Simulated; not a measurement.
Stretching the Li1–Li2 bond in Li2 (multiplicity 1 held). Energies count from the point at 2.722 Å.


Restricted levels (R-, RO-) in cc, def2 and unpolarised 6-31G sets keep to the state of the molecule at rest. U- levels take the lowest unrestricted solution at each point, which mixes spins at long bonds. Full CI gives the lowest state of the spin. Levels need not reach the same state.

Frozen-core correlation.

Run with Gaussian orbitals. Each number belongs to the level named beside it.

The comparison value is 0.974 eV (FCI/cc-pVDZ). Full CI is exact for the correlated electrons in its own basis alone.

Order these levels by the size of their error in the energy at R = 10.888 Å, against full CI in the same basis, smallest first: R-MP2/cc-pVDZ, R-SCS-MP2/cc-pVDZ, U-HF/cc-pVDZ, U-MP2/cc-pVDZ, R-HF/cc-pVDZ. Give each level's value less the comparison value.

R-MP2/cc-pVDZ (-0.162 eV), U-MP2/cc-pVDZ (-0.437 eV), R-SCS-MP2/cc-pVDZ (-0.495 eV), U-HF/cc-pVDZ (-0.808 eV), R-HF/cc-pVDZ (1.504 eV)

Doubts at one or more of the structures used: a restricted determinant that unrestricted orbitals would lower (R-MP2/cc-pVDZ, R-SCS-MP2/cc-pVDZ, R-HF/cc-pVDZ); a spin-contaminated determinant (U-HF/cc-pVDZ, U-MP2/cc-pVDZ).
